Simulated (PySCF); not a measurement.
Isomers of C5H7N.

All values: B3LYP/def2-SVPD (PySCF) at GFN2-xTB geometries, gas phase, one conformer each. Core orbitals are frozen in the response; Δα² is half the sum of the squared differences of the principal polarisabilities.

Task: Rank by dipole moment, lowest first.
A. `[CH2:1]=[N:2][C@:3]12[CH2:4][C@H:5]1[CH2:6]2` with C1–N2–C3–C4 -177°
B. `[CH3:1]/[CH:2]=[CH:3]/[CH2:4][C:5]#[N:6]` with C2–C3–C4–C5 118°
C. `[CH2:1]=[CH:2][C:3](=[NH:4])[CH:5]=[CH2:6]` with C1–C2–C3–N4 0°, C2–C3–C5–C6 180°
D. `[CH2:1]=[C:2]([CH3:3])[CH2:4][C:5]#[N:6]` with C1–C2–C4–C5 113° (methallyl cyanide)
E. `[H]/[N:2]=[CH:3]\[C@:4]12[CH2:5][C@H:6]1[CH2:7]2` with N2–C3–C4–C5 -179°

Result: A (1.37 D), C (1.99 D), E (2.75 D), D (3.82 D), B (4.30 D).

Task: Rank by HOMO–LUMO gap, lowest first.
A. `[CH2:1]=[N:2][C@:3]12[CH2:4][C@H:5]1[CH2:6]2` with C1–N2–C3–C4 -177°
B. `[CH2:1]=[CH:2][C:3](=[NH:4])[CH:5]=[CH2:6]` with C1–C2–C3–N4 0°, C2–C3–C5–C6 180°
C. `[CH3:1]/[CH:2]=[CH:3]/[CH2:4][C:5]#[N:6]` with C2–C3–C4–C5 118°
D. `[H]/[N:2]=[CH:3]/[C@:4]12[CH2:5][C@H:6]1[CH2:7]2` with N2–C3–C4–C5 176°
E. `[CH2:1]=[N:2][C@H:3]1[CH2:4][C:5]1=[CH2:6]` with C1–N2–C3–C4 152°

Result: B (4.86 eV), A (5.68 eV), D (6.10 eV), E (6.40 eV), C (7.18 eV).

Task: Rank by polarisability anisotropy Δα, lowest first.
A. `[CH3:1]/[CH:2]=[CH:3]\[CH2:4][C:5]#[N:6]` with C2–C3–C4–C5 107°
B. `[CH2:1]=[CH:2][C:3](=[NH:4])[CH:5]=[CH2:6]` with C1–C2–C3–N4 0°, C2–C3–C5–C6 180°
C. `[CH2:1]=[N:2][C@H:3]1[CH2:4][C:5]1=[CH2:6]` with C1–N2–C3–C4 152°
D. `[CH3:1]/[CH:2]=[CH:3]/[CH2:4][C:5]#[N:6]` with C2–C3–C4–C5 118°
E. `[CH2:1]=[C:2]([CH3:3])[CH2:4][C:5]#[N:6]` with C1–C2–C4–C5 113°

Result: E (3.24 Å³), A (4.08 Å³), D (4.89 Å³), C (5.33 Å³), B (7.50 Å³).

All values together:

```
                 SMILES  μ (D)  HOMO (eV)  LUMO (eV)  α (Å³)  Δα (Å³)
[H]/N=C/[C@]12C[C@H]1C2   1.99      -6.77      -0.67    9.74     4.28
             C=C(C)CC#N   3.82      -7.68      -0.53    9.42     3.24
         C=N[C@H]1CC1=C   1.33      -7.11      -0.71   10.52     5.33
             C/C=C/CC#N   4.30      -7.57      -0.39    9.65     4.89
     C=N[C@]12C[C@H]1C2   1.37      -6.55      -0.86   10.01     5.21
[H]/N=C\[C@]12C[C@H]1C2   2.75      -6.98      -0.67    9.60     3.96
            C=CC(=N)C=C   1.99      -7.08      -2.22   10.46     7.50
             C/C=C\CC#N   4.22      -7.57      -0.37    9.53     4.08
```

Conformers: `[H]/[N:2]=[CH:3]/[C@:4]12[CH2:5][C@H:6]1[CH2:7]2` with N2–C3–C4–C5 176°; `[CH2:1]=[C:2]([CH3:3])[CH2:4][C:5]#[N:6]` with C1–C2–C4–C5 113°; `[CH2:1]=[N:2][C@H:3]1[CH2:4][C:5]1=[CH2:6]` with C1–N2–C3–C4 152°; `[CH3:1]/[CH:2]=[CH:3]/[CH2:4][C:5]#[N:6]` with C2–C3–C4–C5 118°; `[CH2:1]=[N:2][C@:3]12[CH2:4][C@H:5]1[CH2:6]2` with C1–N2–C3–C4 -177°; `[H]/[N:2]=[CH:3]\[C@:4]12[CH2:5][C@H:6]1[CH2:7]2` with N2–C3–C4–C5 -179°; `[CH2:1]=[CH:2][C:3](=[NH:4])[CH:5]=[CH2:6]` with C1–C2–C3–N4 0°, C2–C3–C5–C6 180°; `[CH3:1]/[CH:2]=[CH:3]\[CH2:4][C:5]#[N:6]` with C2–C3–C4–C5 107°.

Timing: 8 timed runs behind this (TDDFT B3LYP/def2-SVPD; inputs of 13 atoms) needed 15 to 36 s of wall time each (median 19 s), on one thread (processor not recorded).
